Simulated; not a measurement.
Program: an electronic-structure code.

Input file:

```yaml
crystal:
  periodic: [false, false, false]
  atoms:
    - { symbol: Al, position_ang: [0.251804, -0.287493, 0.278422] }
    - { symbol: H, position_ang: [0.058668, -0.199999, 1.840284] }
    - { symbol: O, position_ang: [1.782609, -0.364113, -0.456751] }
    - { symbol: H, position_ang: [2.607003, -0.358174, 0.038534] }
    - { symbol: O, position_ang: [-1.053057, -0.313058, -0.810775] }
    - { symbol: H, position_ang: [-1.973227, -0.275762, -0.533714] }
basis:
  gaussian: { orbitals: def2-mTZVP }
hamiltonian:
  xc: b3lyp
neb:
  order_check: false
  images: 0
  f_tol: 0.5
  max_iterations: 8
  final_atoms:
    - { symbol: Al, position_ang: [-0.59417801, 0.7852195, 0.55655556] }
    - { symbol: H, position_ang: [1.83669802, -0.5284143, 1.29980527] }
    - { symbol: O, position_ang: [1.46813367, -0.11928131, 0.50248717] }
    - { symbol: H, position_ang: [1.20060622, -0.84210454, -0.09841541] }
    - { symbol: O, position_ang: [-0.72671481, -0.47215647, -0.68208285] }
    - { symbol: H, position_ang: [-1.5107451, -0.62186188, -1.22234974] }
  initial_path:
    images:
      - { positions_ang: [[0.251804, -0.287493, 0.278422], [0.058668, -0.199999, 1.840284], [1.782609, -0.364113, -0.456751], [2.607003, -0.358174, 0.038534], [-1.053057, -0.313058, -0.810775], [-1.973227, -0.275762, -0.533714]] }
      - { positions_ang: [[0.18546443, -0.21746761, 0.22057555], [0.3067353, -0.19626123, 1.73954454], [1.82063646, -0.266462, -0.24299874], [2.52483425, -0.48693045, 0.05241533], [-1.17811738, -0.21827297, -0.81882382], [-1.98575307, -0.41320474, -0.59471286]] }
      - { positions_ang: [[0.11912487, -0.14744221, 0.1627291], [0.55480259, -0.19252347, 1.63880507], [1.85866393, -0.16881101, -0.02924647], [2.44266551, -0.6156869, 0.06629665], [-1.30317776, -0.12348793, -0.82687263], [-1.99827914, -0.55064748, -0.65571172]] }
      - { positions_ang: [[0.0527853, -0.07741682, 0.10488266], [0.80286989, -0.1887857, 1.53806561], [1.89669139, -0.07116001, 0.18450579], [2.36049676, -0.74444335, 0.08017798], [-1.42823814, -0.0287029, -0.83492145], [-2.01080521, -0.68809021, -0.71671058]] }
      - { positions_ang: [[-0.01355427, -0.00739142, 0.04703621], [1.05093719, -0.18504794, 1.43732614], [1.93471886, 0.02649098, 0.39825805], [2.27832801, -0.8731998, 0.09405931], [-1.55329852, 0.06608213, -0.84297027], [-2.02333128, -0.82553295, -0.77770944]] }
      - { positions_ang: [[-0.1587102, 0.19076131, 0.17441605], [1.2473774, -0.27088953, 1.40294592], [1.81807256, -0.00995209, 0.42431533], [2.00889757, -0.86542599, 0.04594063], [-1.34665259, -0.06847752, -0.80274841], [-1.89518473, -0.77461518, -0.88886951]] }
      - { positions_ang: [[-0.30386614, 0.38891404, 0.30179589], [1.4438176, -0.35673112, 1.3685657], [1.70142627, -0.04639516, 0.45037261], [1.73946712, -0.85765217, -0.00217805], [-1.14000666, -0.20303717, -0.76252656], [-1.76703819, -0.72369742, -1.00002959]] }
      - { positions_ang: [[-0.44902208, 0.58706677, 0.42917572], [1.64025781, -0.44257271, 1.33418548], [1.58477997, -0.08283824, 0.47642989], [1.47003667, -0.84987836, -0.05029673], [-0.93336073, -0.33759682, -0.7223047], [-1.63889164, -0.67277965, -1.11118966]] }
      - { positions_ang: [[-0.59417801, 0.7852195, 0.55655556], [1.83669802, -0.5284143, 1.29980527], [1.46813367, -0.11928131, 0.50248717], [1.20060622, -0.84210454, -0.09841541], [-0.72671481, -0.47215647, -0.68208285], [-1.5107451, -0.62186188, -1.22234974]] }
```

Run as:

```bash
$ dft run input.yaml --threads 1 --pin off --max-ram 2048MiB --backend cpu --events-out ev --progress --plain --runs-dir out
```

Does this input run?

The program refused the input.

```
Error: 2 input errors — fix all and re-run
  1. invalid value for `neb.images`: must be ≥ 1; got 0
  2. invalid value for `neb.initial_path`: its number of entries is 9 where neb.images is 0 — a listed band holds both endpoints and every movable image in path order, neb.images + 2 = 2 entries, and is never re-spaced: set neb.images to 7, or list 2 entries
```

Time and hardware: the B3LYP/def2-mTZVP path search behind this (6 atoms in its input) lasted 0.02 s of wall time on one thread of Arm Neoverse V2. The host was shared, so the time is rough. The program was a development build.
